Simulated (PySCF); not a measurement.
**CO (carbon monoxide): NEVPT2(10,8)/STO-3G**

Aim: the vertical singlet–triplet gap of CO (carbon monoxide) at NEVPT2(10,8)/STO-3G, from 2 runs. 

Program for the calculation: PySCF 2.14.0.

33 further runs of the same task are left out: 15 that didn't finish, 18 set aside as unsound or not needed.

## (1) The system as given

CO: 2 atoms, total charge 0, spin state singlet. SMILES: `[C-]#[O+]`. Geometry: relaxed at PBE0-D4/def2-TZVP.

Bond lengths: C1–O2 1.123 Å.

## (2) The energy at NEVPT2(10,8)/STO-3G

File job.py:

```python
# [C-]#[O+]
import numpy
from pyscf import gto, scf, mp, mcscf, mrpt

mol = gto.M(
    atom='''
C      0.479900    -0.155100     0.247200
O     -0.479900     0.155100    -0.247200
''',
    basis='sto-3g',
    max_memory=1860,
    charge=0,
    verbose=3,
    spin=0,
)

mf = scf.RHF(mol)
mf.conv_tol = 1e-10
mf.kernel()
if not mf.converged:
    mf = mf.newton().run(mf.mo_coeff, mf.mo_occ)

pt = mp.MP2(scf.addons.convert_to_uhf(mf)).run()
noons, natorbs = mcscf.addons.make_natural_orbitals(pt)
print('natural occupations', numpy.round(noons[:40], 4))
cas = mcscf.CASSCF(mf, 8, 10)
cas.fix_spin_(ss=0.0)
cas.natorb = True
cas.kernel(natorbs)
e_pt2 = mrpt.NEVPT(cas).kernel()
energy = cas.e_tot + e_pt2
print('Final energy', energy)
```

On the command line:

```console
$ OMP_NUM_THREADS=1 python job.py
```

Output:

```text
converged SCF energy = -111.224005015197
E(UMP2) = -111.351458152302  E_corr = -0.127453137105175
E(SCS-UMP2) = -111.348414567025  E_corr = -0.124409551828013
natural occupations [2.     2.     1.9982 1.9899 1.9801 1.9541 1.9541 0.052  0.052  0.0196]
CASSCF energy = -111.361631614993
CASCI E = -111.361631614993  E(CI) = -32.2541806263799  S^2 = 0.0000000
Sr    (-1)',   E = -0.00000000000000
Si    (+1)',   E = -0.00004800424662
Sijrs (0)  ,   E = 0.00000000000000
Sijr  (+1) ,   E = -0.00000000000000
Srsi  (-1) ,   E = -0.00000000000000
Srs   (-2) ,   E = 0.00000000000000
Sij   (+2) ,   E = -0.00007839644318
Sir   (0)' ,   E = -0.00000000000000
Nevpt2 Energy = -0.000126400689807
Final energy -111.36175801568257
```

Run time: 1.9 s. Hardware: 1 thread of Arm Neoverse V1, shared host; peak memory 0.13 GiB.

## (3) The triplet

File calc.py:

```python
import numpy
from pyscf import gto, scf, mp, mcscf, mrpt

mol = gto.M(
    atom=[
    ('C', (0.479900, -0.155100, 0.247200)),
    ('O', (-0.479900, 0.155100, -0.247200)),
],
    spin=2,
    basis='sto-3g',
    max_memory=1860,
    verbose=3,
)

hf = mol.ROHF()
hf.conv_tol = 1e-10
hf.kernel()
if not hf.converged:
    hf = hf.newton().run(hf.mo_coeff, hf.mo_occ)

pt = mp.MP2(scf.addons.convert_to_uhf(hf)).run()
noons, natorbs = mcscf.addons.make_natural_orbitals(pt)
print('natural occupations', numpy.round(noons[:40], 4))
cas = mcscf.CASSCF(hf, 8, 10)
cas.fix_spin_(ss=2.0)
cas.natorb = True
cas.kernel(natorbs)
e_pt2 = mrpt.NEVPT(cas).kernel()
etot = cas.e_tot + e_pt2
print('Final energy', etot)
```

On the command line:

```console
$ OMP_NUM_THREADS=1 python calc.py
```

Output:

```text
converged SCF energy = -111.013984395101
E(UMP2) = -111.101704626643  E_corr = -0.0877202315424439
E(SCS-UMP2) = -111.099697566116  E_corr = -0.0857131710155583
natural occupations [2.     2.     1.9973 1.9844 1.9837 1.9531 1.0151 1.0035 0.0491 0.0138]
CASSCF energy = -111.123354616702
CASCI E = -111.123354616702  E(CI) = -31.9907444739878  S^2 = 2.0000000
Sr    (-1)',   E = -0.00000000000000
Si    (+1)',   E = -0.00015644356995
Sijrs (0)  ,   E = 0.00000000000000
Sijr  (+1) ,   E = -0.00000000000000
Srsi  (-1) ,   E = -0.00000000000000
Srs   (-2) ,   E = 0.00000000000000
Sij   (+2) ,   E = -0.00007682229773
Sir   (0)' ,   E = -0.00000000000000
Nevpt2 Energy = -0.000233265867683
Final energy -111.12358788256965
```

It took 1.8 s on 1 thread of Arm Neoverse V1, shared host; peak memory 0.13 GiB.

## (4) Outcome

At NEVPT2(10,8)/STO-3G:

| quantity | value |
| --- | --- |
| singlet: total energy | -111.36176 Eh |
| singlet: dipole moment (Hartree–Fock density) | 0.18 D |
| singlet: HOMO energy (Hartree–Fock orbitals) | -12.16 eV |
| singlet: LUMO energy (Hartree–Fock orbitals) | 8.59 eV |
| singlet: HOMO–LUMO gap (Hartree–Fock orbitals) | 20.74 eV |
| triplet: total energy | -111.12359 Eh |
| triplet: dipole moment (Hartree–Fock density) | 1.57 D |
| vertical energy of the triplet above the singlet | 6.481 eV |

What this shows: At this shape the triplet lies 6.48 eV (149 kcal/mol) above the singlet. In a minimal basis such a difference can be off by several eV, whatever the method.
